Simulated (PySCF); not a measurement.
Species: C4H11P.
Z-matrix (Å and degrees, PBE0-D3(BJ)/def2-SVP geometry), rows numbered from 1:
```
C 
C   1  1.5217
P   2  1.8630  1  112.45
C   3  1.8631  2  100.06  1   169.32
C   4  1.5217  3  112.47  2  -169.37
H   1  1.1012  2  111.41  3    57.36
H   1  1.1010  2  111.26  3   177.60
H   1  1.1017  2  111.42  3   -62.55
H   2  1.1028  1  110.92  3   124.05
H   2  1.1034  1  110.10  3  -118.25
H   3  1.4323  2   96.82  1    71.10
H   4  1.1035  3  106.24  2    70.13
H   4  1.1028  3  110.30  2   -44.99
H   5  1.1011  4  111.42  3   -57.51
H   5  1.1017  4  111.42  3    62.41
H   5  1.1011  4  111.25  3  -177.75
```

Linear response at CAM-B3LYP/def2-SVPD (PySCF, frozen core in the response, non-relativistic).

Static isotropic polarisability: 78.49 au (11.63 Å³), principal values 66.6, 72.1, 96.8 au.

**Question.** What is the polarisability at 1064 nm and at the sodium D line?

**Answer.** 79.19 au at 1064 nm (+0.9 %), 80.86 au at 589.3 nm (+3.0 %). The rise at 589.3 nm is 3.37 times that at 1064 nm; a pure ω² law gives 3.26. The lowest singlet lies at 200 nm, shorter than both wavelengths.

**Question.** What is the isotropic C6 coefficient between two such molecules, C6 = (3/π)∫α(iω)² dω?

**Answer.** 2417 au (Eh·bohr⁶) by a ten-point quadrature over imaginary frequencies, which is 1440 eV·Å⁶ or 139 J·nm⁶/mol.

**Question.** Which effective excitation energy ω̄ makes London's formula C6 = (3/4)α²ω̄ exact here?

**Answer.** ω̄ = 4·C6/(3α²) = 0.523 Eh = 14.2 eV. A one-pole form α(ω) = α/(1 − ω²/ω̄²) fitted to the 1064 nm value gives 12.4 eV.

**Question.** What molar refraction at the D line follows from R = (4π/3)·N_A·α′, with α′ the polarisability volume?

**Answer.** α′ = 11.98 Å³ gives R = 30.22 cm³/mol, for isolated, non-vibrating species.

**Question.** What n − 1 at the D line would an ideal gas of it have at 273.15 K and 1 atm (2.6868 × 10¹⁹ cm⁻³), by n − 1 = 2π·N·α′?

**Answer.** 20.23 × 10⁻⁴, a formal value whether or not that pressure can be reached.

**Question.** What three-body coefficient follows from the one-pole estimate C9 = (3/4)·α·C6?

**Answer.** 142000 au. This is an estimate from the two numbers above, not a computed integral.

**Question.** How anisotropic is the static polarisability, by Δα² = ½[(α1 − α2)² + (α2 − α3)² + (α3 − α1)²]?

**Answer.** Δα = 27.8 au, or 0.35 of the isotropic value.

**Question.** The lowest 6 singlets have (eV, f): 6.20, 0.041; 6.35, 0.096; 7.27, 0.089; 7.36, 0.022; 7.88, 0.112; 8.04, 0.002. What share of the static polarisability do they carry in the sum over states α = Σ f/ω²?

**Answer.** 5.45 au, 6.9 % of α; the largest term, 1.76 au, is that of the state at 6.35 eV. Their oscillator strengths add up to 0.36. Higher states carry the rest.

**Question.** How many electrons N does the Slater–Kirkwood formula C6 = (3/4)·√N·α^(3/2) need to give this C6?

**Answer.** N = (4·C6/3)²/α³ = 21.5; the species has 50 electrons in all.

One conformer stands for the species.

The TDDFT CAM-B3LYP/def2-SVPD run behind this (16 atoms in its input) took 17 s of wall time on one thread of AMD EPYC 9R45, with a peak memory of 0.99 GiB. The host was shared with other jobs, which can slow a run.
